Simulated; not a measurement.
## Molecular dynamics of BH4

The input (input.yaml):

```yaml
crystal:
  periodic: [false, false, false]
  atoms:
    - { symbol: B, position_ang: [0.0, 0.000125, -0.066018] }
    - { symbol: H, position_ang: [0.0, 0.000235, 1.519019] }
    - { symbol: H, position_ang: [1.074686, -0.000167, -0.612657] }
    - { symbol: H, position_ang: [-1.074687, -0.000167, -0.612656] }
    - { symbol: H, position_ang: [0.0, -2.5e-05, 2.422313] }
magnetization:
  spin_polarized: true
  initial_magnetization: 1
basis:
  gaussian: { orbitals: def2-SVP }
hamiltonian:
  xc: pbe0
  dispersion: d4
md:
  timestep: 0.5
  n_steps: 200
  ensemble: nve
  temperature: 300.0
  initial_velocities: maxwell_boltzmann
  seed: 11115
```

Launched with:

```bash
$ dft run input.yaml --threads 1 --pin off --max-ram 2048MiB --backend cpu --events-out ev --progress --plain --runs-dir out
```

It starts at the highest image of a converged band. Of that band: A vibrational analysis at the climbing image gives 2 clearly imaginary modes (806i, 763i cm⁻¹): a point of higher order, so a lower path passes nearby.

Output, in part (step lines, the closing report, with atoms numbered from 0):

```
md step     0: t =     0.00 fs  T =   300.0 K  F+E_penalty+E_count = -735.29631757 eV  E_kin = 0.116334 eV  conserved = -735.17998357 eV  (55 SCF iters)
md step     1: t =     0.50 fs  T =   290.9 K  F+E_penalty+E_count = -735.29276291 eV  E_kin = 0.112814 eV  conserved = -735.17994889 eV  (27 SCF iters)
md step     2: t =     1.00 fs  T =   265.4 K  F+E_penalty+E_count = -735.28272301 eV  E_kin = 0.102920 eV  conserved = -735.17980318 eV  (29 SCF iters)
md step     3: t =     1.50 fs  T =   229.5 K  F+E_penalty+E_count = -735.26855850 eV  E_kin = 0.088984 eV  conserved = -735.17957401 eV  (26 SCF iters)
md step     4: t =     2.00 fs  T =   192.3 K  F+E_penalty+E_count = -735.25389736 eV  E_kin = 0.074573 eV  conserved = -735.17932434 eV  (26 SCF iters)
md step     5: t =     2.50 fs  T =   163.8 K  F+E_penalty+E_count = -735.24264518 eV  E_kin = 0.063509 eV  conserved = -735.17913590 eV  (26 SCF iters)
md step     6: t =     3.00 fs  T =   151.3 K  F+E_penalty+E_count = -735.23773027 eV  E_kin = 0.058654 eV  conserved = -735.17907583 eV  (26 SCF iters)
md step     7: t =     3.50 fs  T =   157.1 K  F+E_penalty+E_count = -735.24008592 eV  E_kin = 0.060922 eV  conserved = -735.17916379 eV  (26 SCF iters)
[... lines left out ...]
Total energy: -735.59173669 eV, -27.0324977215 hartree
Atom 0 at    -0.009264    -0.106361     0.036426 Å, force     0.350703     6.885804    -0.868586 eV/Å
Atom 1 at    -0.421067    -0.951306     0.588949 Å, force    -0.707805    -3.383668     1.582037 eV/Å
Atom 2 at     0.985547     0.858933     0.242642 Å, force    -1.012560    -1.927185     0.444032 eV/Å
Atom 3 at    -0.875666     0.732399    -0.519367 Å, force     1.320780    -1.510746     0.448048 eV/Å
Atom 4 at     0.410532     0.501827     1.305162 Å, force     0.048883    -0.064206    -1.605531 eV/Å
Dipole moment:     0.178686     0.089495     0.165024 e Å
```

The steps, from the saved trajectory:

| time (fs) | T (K) | potential energy less start (eV) | conserved less start (meV/atom) |
| --- | --- | --- | --- |
| 0.0 | 300 | 0.000 | 0.00 |
| 3.0 | 151 | 0.059 | 0.18 |
| 6.0 | 252 | 0.019 | 0.03 |
| 9.0 | 170 | 0.051 | 0.17 |
| 12.0 | 394 | -0.036 | 0.04 |
| 15.0 | 478 | -0.068 | 0.17 |
| 18.0 | 860 | -0.217 | 0.02 |
| 21.0 | 1162 | -0.333 | 0.17 |
| 24.0 | 1619 | -0.512 | -0.08 |
| 27.0 | 1760 | -0.566 | 0.10 |
| 30.0 | 2090 | -0.697 | -0.46 |
| 33.0 | 766 | -0.178 | 0.51 |
| 36.0 | 2082 | -0.695 | -0.70 |
| 39.0 | 2088 | -0.693 | 0.19 |
| 42.0 | 2414 | -0.821 | -0.16 |
| 45.0 | 2169 | -0.724 | 0.05 |
| 48.0 | 2195 | -0.734 | 0.18 |
| 51.0 | 2344 | -0.798 | -1.05 |
| 54.0 | 2271 | -0.768 | -0.79 |
| 57.0 | 2465 | -0.840 | -0.13 |
| 60.0 | 1732 | -0.554 | 0.16 |
| 63.0 | 2440 | -0.833 | -0.59 |
| 66.0 | 1875 | -0.608 | 0.61 |
| 69.0 | 2563 | -0.879 | -0.38 |
| 72.0 | 1789 | -0.578 | -0.17 |
| 75.0 | 1665 | -0.530 | -0.11 |
| 78.0 | 1582 | -0.499 | -0.27 |
| 81.0 | 2061 | -0.686 | -0.58 |
| 84.0 | 2218 | -0.746 | -0.35 |
| 87.0 | 1678 | -0.532 | 0.51 |
| 90.0 | 3503 | -1.247 | -0.93 |
| 93.0 | 1960 | -0.643 | 0.18 |
| 96.0 | 2347 | -0.798 | -0.83 |
| 99.0 | 1533 | -0.477 | 0.20 |

All steps were run. The conserved energy stayed within 1.3 meV per atom of its start (net change 0.59 meV per atom), so the integration is sound. The system heated up, since it started high on the potential surface and ran downhill. A run of 0.1 ps of so small a system gives no equilibrium averages.

The step under study would form H2–H5 and break B1–H2. These pairs go: H2–H5 0.90 → 1.82 Å, B1–H2 1.59 → 1.09 Å. In the last frame they stand as before the step (other bonds may differ from the relaxed reactants and products). These pairs come and go: their bonding changes 9 times, last at 70 of 100 fs, so the outcome isn't settled. It ends as BH3 + H by the count below, though a long contact still joins these pieces: B1–H5, 1.47 Å. Pairs count as bonded within 1.25 times the sum of covalent radii (0.12 Å more for H–H).

Last frame:

```xyz
5
Properties=species:S:1:pos:R:3
B -0.009 -0.106 0.036
H -0.421 -0.951 0.589
H 0.986 0.859 0.243
H -0.876 0.732 -0.519
H 0.410 0.502 1.305
```

Run time: 120 s on 1 thread of Arm Neoverse V1, on a shared host, peak memory 0.082 GiB.
